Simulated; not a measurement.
The input, for the program:

```yaml
crystal:
  periodic: [false, false, false]
  atoms:
    - {symbol: Al, position_ang: [0.000000, 0.000000, 0.527635]}
    - {symbol: C, position_ang: [0.000000, 0.000000, -1.397228]}
    - {symbol: H, position_ang: [0.000000, 1.398998, 1.262610]}
    - {symbol: H, position_ang: [0.000000, -1.398998, 1.262610]}
basis:
  gaussian: {orbitals: 6-31G}
total_charge: 1
magnetization: {spin_polarized: false, initial_magnetization: 4}
correlation: {method: ccsdt_q, electrons: all}
output: {forces: true}
```

```sh
$ dft run in.yaml --threads 1 --pin off --events-out ev --progress --plain --max-ram 2393MiB
```

The program prints:

```
577 factors; integrals over basis functions are off by at most 1.8e-7 eV
mean field evaluation 1: about -7626.1500 eV, gradient 1.6e1 eV
mean field evaluation 2: about -7626.1554 eV, gradient 1.6e1 eV
mean field evaluation 4: about -7628.1656 eV, gradient 3.5e0 eV
mean field evaluation 8: about -7628.4235 eV, gradient 2.0e-1 eV
mean field evaluation 16: about -7628.4240 eV, gradient 2.7e-4 eV
mean field evaluation 32: about -7628.5888 eV, gradient 2.5e-4 eV
mean field evaluation 64: about -7628.5740 eV, gradient 6.6e-1 eV
mean field evaluation 96: about -7624.6431 eV, gradient 1.9e-1 eV
mean field evaluation 128: about -7624.5353 eV, gradient 1.3e-1 eV
mean field evaluation 160: about -7624.1122 eV, gradient 6.7e0 eV
mean field -7628.58882918 eV, -280.3454686293 hartree, gradient 1.3e-6 eV, S^2 6.000000; 5 other end points of the search recorded, 0 dependent functions left out
mean field evaluation 192: about -7628.8965 eV, gradient 1.9e-1 eV
determinant -7628.58882918 eV, -280.3454686293 hartree, with singles and doubles -7631.19838420 eV, -280.4413680072 hartree
determinant -7628.42400220 eV, -280.3394113493 hartree, with singles and doubles -7631.22963565 eV, -280.4425164770 hartree
determinant -7626.90467180 eV, -280.2835769868 hartree, with singles and doubles -7629.70934692 eV, -280.3866468964 hartree
determinant -7628.58882918 eV, -280.3454686293 hartree, with singles and doubles -7631.21400129 eV, -280.4419419249 hartree
determinant -7628.42400220 eV, -280.3394113493 hartree, with singles and doubles -7631.22936556 eV, -280.4425065511 hartree
reference -7628.42400220 eV, -280.3394113493 hartree; 12, 8 occupied and 14, 18 virtual orbitals, 577 factors
Error: the run needs more than the 2.33 GiB of memory given, because the steps of its equations don't fit beside its arrays
refused for memory
```

The run gave no result to rely on (out of memory).

Ran on 1 thread of Intel Xeon, shared host: 1.8 min wall, 0.84 GiB peak host memory.
